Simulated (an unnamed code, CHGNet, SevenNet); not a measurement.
## In₂HgTe₄ (I-4, No. 82): properties by level of theory

```tsv
level (code)	lattice constant a (Å)	c axis length (Å)
CHGNet 0.3.0 (CHGNet)	(withheld)	12.607
CHGNet-r²SCAN (CHGNet)	6.451	12.424
SevenNet-0 (SevenNet)	6.410	12.669
SevenNet-l3i5 (SevenNet)	6.423	(withheld)
PBEsol (unnamed code)	(withheld)	12.386
```

Task: Some entries are withheld; supply them.

Result: 
- CHGNet 0.3.0 (CHGNet), lattice constant a (Å): 6.500
- SevenNet-l3i5 (SevenNet), c axis length (Å): 12.684
- PBEsol (unnamed code), lattice constant a (Å): 6.238

The unnamed code's density-functional and Hartree–Fock values are scalar-relativistic unless marked +SOC, with PAW data made under PBE.
